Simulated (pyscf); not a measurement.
PySCF, gas phase, ωB97X-D3(BJ)/def2-SVP geometries. MP2 and CC: frozen core, UHF for open shells. ΔMP2 is the change of the MP2 total energy from the triple- to the quadruple-zeta basis.

Q: For the elementary gas-phase step H₃C–Ga(OH)–OH → H₃C–Ga=O + water (H₂O) (singlet surface; Ga–O, H–O broken, H–O formed), what barrier and reaction energy does CCSD/def2-TZVPP give, measured from the reactant's lowest structure found?

A: ΔE‡ = 51.3 kcal/mol, ΔE = +63.0 kcal/mol. CCSD(T)/def2-TZVPP + ΔMP2(QZVPP) gives 47.9 kcal/mol and +59.0 kcal/mol. Zero-point energy shifts the barrier by -1.5 kcal/mol. The reactant structure keeps one soft imaginary mode of 29i cm⁻¹, so it is not quite a true minimum. The step is an elimination, and its saddle has an imaginary mode of 587i cm⁻¹. On the product side the descent ends in an adduct with a Ga–O contact, 15.1 kcal/mol under the separated species and 1.1 kcal/mol under the saddle at ωB97X-D3(BJ)/def2-TZVP. At CCSD the saddle lies under the separated products, which points to a path from their complex (located at ωB97X-D3(BJ) alone), and parting the products costs more than the saddle. What is counted as broken (Ga–O) persists as a longer contact in the product adduct; parting that adduct is a step of its own. This is the saddle that the search found; another between the same sides may lie lower. The CCSD(T) − MP2 part came from the unnamed code, without density fitting, on the same reference. The frozen core leaves the outer d or s,p core shells of the metals and heavy elements correlated in the MP2 and CC values, and def2-TZVPP describes them poorly, which can shift differences by a few kcal/mol. Elements up to Kr have no core potential and no relativistic terms here.
